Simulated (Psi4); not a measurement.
# AQCC/jun-cc-pV(D+d)Z run of [BH4]− (SMILES [BH4-]), part 2 of 2

Psi4 1.11. The steps go on from the part before.

## (3) The distorted shape, same level

bh4.xyz reads:

```xyz
5
BH4
B      0.081083     0.015026    -0.091410
H      0.764643     1.011866     0.126390
H      0.807323    -0.973634    -0.158370
H     -0.519427     0.154556    -1.154660
H     -0.809690    -0.148380     0.912850
```

run_ase.py reads:

```python
import numpy as np
from ase.calculators.psi4 import Psi4
from ase.io import read

mol = read('bh4.xyz')
calc = Psi4(atoms=mol, method='aqcc', basis='jun-cc-pV(D+d)Z', memory='1600MB', num_threads=1, charge=-1, multiplicity=1, label='calc', reference='rhf')
calc.psi4.set_options({'scf_type': 'pk'})
mol.calc = calc

forces = mol.get_forces()
print(f'energy: {mol.get_potential_energy():.6f} eV')
print('forces / eV A^-1')
print(np.round(forces, 5))
```

Run with:

```bash
$ python run_ase.py
```

calc.dat:

```text
Psi4 1.11 release

   => Loading Basis Set <=

    Name: JUN-CC-PV(D+D)Z
    Role: ORBITAL
    Keyword: BASIS

         ---------------------------------------------------------
                                   SCF
                              RHF Reference
                        1 Threads,   1525 MiB Core
         ---------------------------------------------------------

  ==> Geometry <==

    Molecular point group: c1
    Full point group: C1

    Geometry (in Bohr), charge = -1, multiplicity = 1:

       Center              X                  Y                   Z               Mass
    ------------   -----------------  -----------------  -----------------  -----------------
         B            0.010317766581     0.001987502476    -0.011630485629    11.009305360000
         H            1.302058956899     1.885742093378     0.399951864496     1.007825032230
         H            1.382712467934    -1.866309128719    -0.138166546990     1.007825032230
         H           -1.124481669017     0.265660988761    -2.020881788522     1.007825032230
         H           -1.672999243371    -0.306805084780     1.886145873123     1.007825032230

  Running in c1 symmetry.

  Rotational constants: A =      4.15549  B =      3.85127  C =      3.85087 [cm^-1]
  Rotational constants: A = 124578.57354  B = 115458.11486  C = 115446.13186 [MHz]
  Nuclear repulsion =    9.961555338025613

  Charge       = -1
  Multiplicity = 1
  Electrons    = 10
  Nalpha       = 5
  Nbeta        = 5

  ==> Algorithm <==

  SCF Algorithm Type is PK.
  DIIS enabled.
  MOM disabled.
  Fractional occupation disabled.
  Guess Type is SAD.
  Energy threshold   = 1.00e-10
  Density threshold  = 1.00e-10
  Integral threshold = 1.00e-12

  ==> Primary Basis <==

  Basis Set: JUN-CC-PV(D+D)Z
    Blend: JUN-CC-PV(D+D)Z
    Number of shells: 20
    Number of basis functions: 38
    Number of Cartesian functions: 39
    Spherical Harmonics?: true
    Max angular momentum: 2

  ==> Integral Setup <==

  Using in-core PK algorithm.
   Calculation information:
      Number of atoms:                   5
      Number of AO shells:              20
      Number of primitives:             44
      Number of atomic orbitals:        39
      Number of basis functions:        38

      Integral cutoff                 1.00e-12
      Number of threads:                 1

  Performing in-core PK
  Using 549822 doubles for integral storage.
  We computed 22155 shell quartets total.
  Whereas there are 22155 unique shell quartets.

  ==> DiskJK: Disk-Based J/K Matrices <==

    J tasked:                  Yes
    K tasked:                  Yes
    wK tasked:                  No
    Memory [MiB]:             1144
    Schwarz Cutoff:          1E-12

  Minimum eigenvalue in the overlap matrix is 8.3994823943E-03.
  Reciprocal condition number of the overlap matrix is 1.6418619977E-03.
    Using symmetric orthogonalization.

  ==> Pre-Iterations <==

  SCF Guess: Superposition of Atomic Densities via on-the-fly atomic UHF (no occupation information).

   -------------------------
    Irrep   Nso     Nmo
   -------------------------
     A         38      38
   -------------------------
    Total      38      38
   -------------------------

  ==> Iterations <==

                        Total Energy        Delta E     RMS |[F,P]|

   @RHF iter SAD:   -26.23574042554068   -2.62357e+01   0.00000e+00
   @RHF iter   1:   -26.89310935768237   -6.57369e-01   8.07514e-03 DIIS/ADIIS
   @RHF iter   2:   -26.96437628263394   -7.12669e-02   2.70115e-03 DIIS/ADIIS
   @RHF iter   3:   -26.97213509959182   -7.75882e-03   3.69922e-04 DIIS/ADIIS
   @RHF iter   4:   -26.97249953663282   -3.64437e-04   4.36073e-05 DIIS
   @RHF iter   5:   -26.97250590825911   -6.37163e-06   5.61706e-06 DIIS
   @RHF iter   6:   -26.97250602236083   -1.14102e-07   1.19253e-06 DIIS
   @RHF iter   7:   -26.97250602813936   -5.77853e-09   3.06754e-07 DIIS
   @RHF iter   8:   -26.97250602853737   -3.98003e-10   3.68224e-08 DIIS
   @RHF iter   9:   -26.97250602854207   -4.70735e-12   5.75233e-09 DIIS
   @RHF iter  10:   -26.97250602854217   -9.94760e-14   5.91515e-10 DIIS
   @RHF iter  11:   -26.97250602854215    2.48690e-14   6.22355e-11 DIIS
  Energy and wave function converged.

  ==> Post-Iterations <==

    Orbital Energies [Eh]
    ---------------------

    Doubly Occupied:

       1A     -7.310648     2A     -0.447182     3A     -0.193191
       4A     -0.193006     5A     -0.174350

    Virtual:

       6A      0.204701     7A      0.204713     8A      0.206299
       9A      0.235559    10A      0.463317    11A      0.474381
      12A      0.474480    13A      0.559665    14A      0.731452
[... 7 lines of this table left out ...]
      36A      2.742304    37A      2.743201    38A      2.844442

    Final Occupation by Irrep:
              A
    DOCC [     5 ]
    NA   [     5 ]
    NB   [     5 ]

  @RHF Final Energy:   -26.97250602854215

   => Energetics <=

    Nuclear Repulsion Energy =              9.9615553380256134
    One-Electron Energy =                 -57.2313697582167435
    Two-Electron Energy =                  20.2973083916489827
    Total Energy =                        -26.9725060285421492

Computation Completed

Properties will be evaluated at   0.000000,   0.000000,   0.000000 [a0]

Properties computed using the SCF density matrix

 Multipole Moments:

 ------------------------------------------------------------------------------------
     Multipole            Electronic (a.u.)      Nuclear  (a.u.)        Total (a.u.)
 ------------------------------------------------------------------------------------

[... 123 lines left out ...]
        SCS-MP2 correlation energy:             -0.148302339334
[... 87 lines left out ...]
   @RHF iter   3:   -26.97218950449207   -7.75608e-03   3.69687e-04 DIIS/ADIIS
[... 24 lines left out ...]
    Two-Electron Energy =                  20.2971860134374857
[... 74 lines left out ...]
        SS MP2 correlation energy:              -0.020524163733
[... 86 lines left out ...]
   @RHF iter   6:   -26.97244984776619   -1.15554e-07   1.20470e-06 DIIS
[... 38 lines left out ...]
 Dipole Y            :          0.0341808           -0.0117739            0.0224069
[... 109 lines left out ...]
        OS AQCC correlation energy:             -0.145050403302
[... 85 lines left out ...]
   @RHF iter   9:   -26.97251498301944   -4.67182e-12   5.74881e-09 DIIS
[... 82 lines left out ...]
  AQCC iterations converged!
[... 17 lines left out ...]
      * AQCC total energy:                     -27.138711413989
[... 85 lines left out ...]
  Energy and wave function converged.
[... 84 lines left out ...]
        OS SCS-MP2 correlation energy:          -0.141460767492
[... 87 lines left out ...]
   @RHF iter   1:   -26.89302036710762   -6.57319e-01   8.07594e-03 DIIS/ADIIS
[... 24 lines left out ...]
    Nuclear Repulsion Energy =              9.9619019720832132
[... 73 lines left out ...]
      * SCS-MP2 total energy:                  -27.120740953831
[... 87 lines left out ...]
   @RHF iter   4:   -26.97255955559779   -3.63794e-04   4.35451e-05 DIIS
[... 24 lines left out ...]
    Total Energy =                        -26.9725660220174284
[... 74 lines left out ...]
        MP2 correlation energy:                 -0.138412700601
[... 86 lines left out ...]
   @RHF iter   7:   -26.97250872902642   -5.76975e-09   3.06622e-07 DIIS
[... 38 lines left out ...]
 Dipole Z            :         -0.2025827            0.0688970           -0.1336857
[... 61 lines left out ...]
        SS AQCC correlation energy:             -0.021150665354
[... 85 lines left out ...]
   @RHF iter  10:   -26.97250010179403   -1.13687e-13   5.91283e-10 DIIS
[... 83 lines left out ...]
  AQCC variational energy:      -0.166196248472
[... 87 lines left out ...]
                        Total Energy        Delta E     RMS |[F,P]|
[... 17 lines left out ...]
    Final Occupation by Irrep:
[... 81 lines left out ...]
        SS SCS-MP2 correlation energy:          -0.006843042938
[... 87 lines left out ...]
   @RHF iter   2:   -26.96442676308577   -7.11825e-02   2.69997e-03 DIIS/ADIIS
[... 24 lines left out ...]
    One-Electron Energy =                 -57.2220962207056729
[... 74 lines left out ...]
        OS MP2 correlation energy:              -0.117887435624
[... 86 lines left out ...]
   @RHF iter   5:   -26.97244260115285   -6.39142e-06   5.64092e-06 DIIS
[... 38 lines left out ...]
 Dipole X            :          0.1816275           -0.0611207            0.1205069
[... 60 lines left out ...]
      * MP2 total energy:                      -27.110848081888
[... 86 lines left out ...]
   @RHF iter   8:   -26.97256723106202   -3.93335e-10   3.66806e-08 DIIS
[... 58 lines left out ...]
 OEINTS: Overlap, kinetic, potential, dipole, and quadrupole integrals
[... 41 lines left out ...]
        AQCC correlation energy:                -0.166197842556
[... 85 lines left out ...]
   @RHF iter  11:   -26.97249283241604   -3.55271e-14   6.23258e-11 DIIS
[... 83 lines left out ...]
  AQCC transition energy:       -0.166194499679
[... 88 lines left out ...]
   @RHF iter SAD:   -26.23489489473181   -2.62349e+01   0.00000e+00
[... 21 lines left out ...]
  @RHF Final Energy:   -26.97251526944194
[... 76 lines left out ...]
        SCS-MP2 correlation energy:             -0.148301673697
[... 87 lines left out ...]
   @RHF iter   3:   -26.97221979572042   -7.75436e-03   3.69667e-04 DIIS/ADIIS
[... 24 lines left out ...]
    Two-Electron Energy =                  20.2963543023180364
[... 74 lines left out ...]
        SS MP2 correlation energy:              -0.020522513642
[... 86 lines left out ...]
   @RHF iter   6:   -26.97241927619739   -1.15697e-07   1.20555e-06 DIIS
[... 38 lines left out ...]
 Dipole Y            :          0.0343077           -0.0117736            0.0225341
[... 109 lines left out ...]
        OS AQCC correlation energy:             -0.145049745650
[... 85 lines left out ...]
   @RHF iter   9:   -26.97255721573122   -4.67892e-12   5.74013e-09 DIIS
[... 82 lines left out ...]
  AQCC iterations converged!
[... 17 lines left out ...]
      * AQCC total energy:                     -27.138753617878
[... 45 lines left out ...]
  Running in c1 symmetry.

  Rotational constants: A =      4.15314  B =      3.84617  C =      3.84404 [cm^-1]
  Rotational constants: A = 124508.10254  B = 115305.42035  C = 115241.55786 [MHz]
  Nuclear repulsion =    9.955785790272838

  Charge       = -1
  Multiplicity = 1
  Electrons    = 10
  Nalpha       = 5
  Nbeta        = 5

  ==> DiskJK: Disk-Based J/K Matrices <==

    J tasked:                  Yes
    K tasked:                  Yes
    wK tasked:                  No
    Memory [MiB]:             1144
    Schwarz Cutoff:          1E-12

  Minimum eigenvalue in the overlap matrix is 8.4206410064E-03.
  Reciprocal condition number of the overlap matrix is 1.6466703118E-03.
    Using symmetric orthogonalization.

  ==> Iterations <==

                        Total Energy        Delta E     RMS |[F,P]|

   @RHF iter SAD:   -26.23487478476663   -2.62349e+01   0.00000e+00
   @RHF iter   1:   -26.89313884636425   -6.58264e-01   8.06872e-03 DIIS/ADIIS
   @RHF iter   2:   -26.96432497971261   -7.11861e-02   2.70029e-03 DIIS/ADIIS
   @RHF iter   3:   -26.97208050160180   -7.75552e-03   3.69942e-04 DIIS/ADIIS
   @RHF iter   4:   -26.97244511950924   -3.64618e-04   4.36097e-05 DIIS
   @RHF iter   5:   -26.97245149588468   -6.37638e-06   5.63678e-06 DIIS
   @RHF iter   6:   -26.97245161097778   -1.15093e-07   1.20065e-06 DIIS
   @RHF iter   7:   -26.97245161684137   -5.86359e-09   3.08316e-07 DIIS
   @RHF iter   8:   -26.97245161724324   -4.01876e-10   3.69115e-08 DIIS
   @RHF iter   9:   -26.97245161724803   -4.78195e-12   5.76484e-09 DIIS
   @RHF iter  10:   -26.97245161724810   -7.10543e-14   5.92236e-10 DIIS
   @RHF iter  11:   -26.97245161724813   -3.55271e-14   6.27024e-11 DIIS
  Energy and wave function converged.

  ==> Post-Iterations <==

    Orbital Energies [Eh]
    ---------------------

    Doubly Occupied:

       1A     -7.311047     2A     -0.447089     3A     -0.193324
       4A     -0.192912     5A     -0.174292

    Virtual:

       6A      0.204688     7A      0.204719     8A      0.206305
       9A      0.235560    10A      0.463112    11A      0.474195
      12A      0.474427    13A      0.559457    14A      0.731333
[... 7 lines of this table left out ...]
      36A      2.740676    37A      2.743028    38A      2.843275

    Final Occupation by Irrep:
              A
    DOCC [     5 ]
    NA   [     5 ]
    NB   [     5 ]

  @RHF Final Energy:   -26.97245161724813

   => Energetics <=

    Nuclear Repulsion Energy =              9.9557857902728379
    One-Electron Energy =                 -57.2191463614226876
    Two-Electron Energy =                  20.2909089539017131
    Total Energy =                        -26.9724516172481330

Computation Completed

Properties will be evaluated at   0.000000,   0.000000,   0.000000 [a0]

Properties computed using the SCF density matrix

 Multipole Moments:

 ------------------------------------------------------------------------------------
     Multipole            Electronic (a.u.)      Nuclear  (a.u.)        Total (a.u.)
 ------------------------------------------------------------------------------------

 L = 1.  Multiply by 2.5417464519 to convert [e a0] to [Debye]
 Dipole X            :          0.1833070           -0.0611207            0.1221864
 Dipole Y            :          0.0341869           -0.0117736            0.0224133
 Dipole Z            :         -0.2031239            0.0688970           -0.1342269
 Magnitude           :                                                    0.1828899

 ------------------------------------------------------------------------------------

	total time  =          0 seconds =       0.00 minutes
 MINTS: Wrapper to libmints.

   Calculation information:
      Number of threads:                 1
      Number of atoms:                   5
      Number of AO shells:              20
      Number of SO shells:              20
      Number of primitives:             44
      Number of atomic orbitals:        39
      Number of basis functions:        38

      Number of irreps:                  1
      Integral cutoff                 1.00e-12
      Number of functions per irrep: [  38 ]

 OEINTS: Overlap, kinetic, potential, dipole, and quadrupole integrals
         stored in file 35.

      Computing two-electron integrals...done
      Computed 261898 non-zero two-electron integrals.
        Stored in file 33.

  ==> Define tiling <==

        v(ab,cd) diagrams will be evaluated in   1 blocks.
        v(ab,ci) diagrams will be evaluated in   1 blocks over ov2.
        v(ab,ci) diagrams will be evaluated in   1 blocks over ov.

  Allocate cpu memory (     3.05 mb).....done.
  Initialize cpu memory..................done.

  Begin AQCC iterations

   Iter  DIIS          Energy       d(Energy)          |d(T)|     time
      0   0 1   -0.1383962878   -0.1383962878    0.2194679725        0
      1   1 1   -0.1587037680   -0.0203074802    0.0455745292        0
      2   2 1   -0.1652891240   -0.0065853560    0.0155524500        0
[... 9 lines of this table left out ...]
     12   8 5   -0.1661951166   -0.0000000000    0.0000000802        0

  AQCC iterations converged!

  AQCC variational energy:      -0.166195116559
  AQCC transition energy:       -0.166195117715

        OS SCS-MP2 correlation energy:          -0.141461871940
        SS SCS-MP2 correlation energy:          -0.006837131514
        SCS-MP2 correlation energy:             -0.148299003454
      * SCS-MP2 total energy:                  -27.120750620702

        OS MP2 correlation energy:              -0.117884893283
        SS MP2 correlation energy:              -0.020511394542
        MP2 correlation energy:                 -0.138396287826
      * MP2 total energy:                      -27.110847905074

        OS AQCC correlation energy:             -0.145064603607
        SS AQCC correlation energy:             -0.021130514108
        AQCC correlation energy:                -0.166195116559
      * AQCC total energy:                     -27.138646733807

  Total time for AQCC iterations:       0.05 s (user)
                                        0.05 s (system)
                                           0 s (total)

  Time per iteration:                   0.00 s (user)
                                        0.00 s (system)
                                        0.00 s (total)

	total time  =          0 seconds =       0.00 minutes

    Psi4 run time: 0:00:00.62

  //>>>>>>>>>>>>>>>>>>>>>>>>>>>>>>>>>>>//
  //      FiniteDifference Results     //
  //<<<<<<<<<<<<<<<<<<<<<<<<<<<<<<<<<<<//

  Computing gradient from energies.
    Using 3-point formula.
    Energy without displacement:  -27.1387017676
    Check energies below for precision!
    Forces are for mass-weighted, symmetry-adapted cartesians [a0].

     Coord      Energy(-1)        Energy(+1)            Force
        0    -27.1387593759    -27.1386417766      0.0117599301
        1    -27.1387114140    -27.1386892985      0.0022115489
        2    -27.1386352923    -27.1387659830     -0.0130690640
[... 5 lines of this table left out ...]
        8    -27.1387536179    -27.1386467338      0.0106884071
         -------------------------------------------------------------

[set-up sections that repeat, and orbital energies of the middle runs, are left out above]
```

The script printed:

```text
energy: -738.481690 eV
forces / eV A^-1
[[-1.03859 -0.19535  1.15459]
 [ 0.23172  0.40877  0.15598]
 [ 0.24554 -0.41962  0.03627]
 [-0.30412  0.04609 -0.36576]
 [ 0.86545  0.1601  -0.98108]]
```

Run time: 15 s. Hardware: 1 thread of INTEL XEON PLATINUM 8581C at 2.30GHz (Emerald Rapids), shared host; peak memory 0.24 GiB.

## (4) Summary of results

What follows sums up all 2 parts.

At AQCC/jun-cc-pV(D+d)Z:

| quantity | value |
| --- | --- |
| first shape: total energy | -27.14095 Eh |
| first shape: correlation energy | -166.3 mEh |
| first shape: largest force on an atom | 0.551 eV/Å |
| distorted shape: total energy | -27.13870 Eh |
| distorted shape: correlation energy | -166.2 mEh |
| distorted shape: largest force on an atom | 1.565 eV/Å |
| energy change with the B1–H5 bond stretched from 1.229 to 1.352 Å | 0.061 eV |

In words: With the B1–H5 bond stretched from 1.229 to 1.352 Å the energy rises by 0.06 eV (1.4 kcal/mol). The first shape isn't relaxed at this level, so the change isn't measured from a minimum. The largest force (first shape) is 0.55 eV/Å: the shape isn't a stationary point for this species at this level.
